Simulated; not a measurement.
We consider solid ammonia, described by PBEsol (plane waves, PAW).

Run with plane-wave cutoff 520 eV, 8×8×8 k mesh, Fermi–Dirac smearing 0.01 eV, scalar-relativistic PAW data made under PBE.

Shape and atoms are relaxed at each volume.

The direct gap at Γ against volume; x = 100 ln(V/7.656 Å³). One gap is withheld.

```json
[
 {"V (Å³/atom)": "7.350", "x": "-4.08", "gap (eV)": "?"},
 {"V (Å³/atom)": "7.503", "x": "-2.02", "gap (eV)": "4.419"},
 {"V (Å³/atom)": "7.656", "x": "0.00", "gap (eV)": "4.377"},
 {"V (Å³/atom)": "7.809", "x": "1.98", "gap (eV)": "4.337"},
 {"V (Å³/atom)": "7.963", "x": "3.93", "gap (eV)": "4.302"}
]
```

Fit a straight line to the rows shown, give the volume deformation potential and predict the withheld gap.

Means of the 4 rows: x̄ = 0.973, ȳ = 4.3587 eV. Σ(x − x̄)(y − ȳ) = -0.3878 and Σ(x − x̄)² = 19.663, so the slope is -0.0197 eV per unit of x, and dE_g/d ln V = -2.0 eV. At x = -4.08: 4.3587 + (-0.0197) × (-4.08 − (0.973)) = 4.458 eV. The run gives 4.464 eV, 0.006 eV above the line, as the curve bends the same way over all rows.

Note: the cell comes from a level without a dispersion term, which matters for the spacing of layers, chains or molecules; the bulk modulus comes from volumes at which shape and atoms were relaxed.
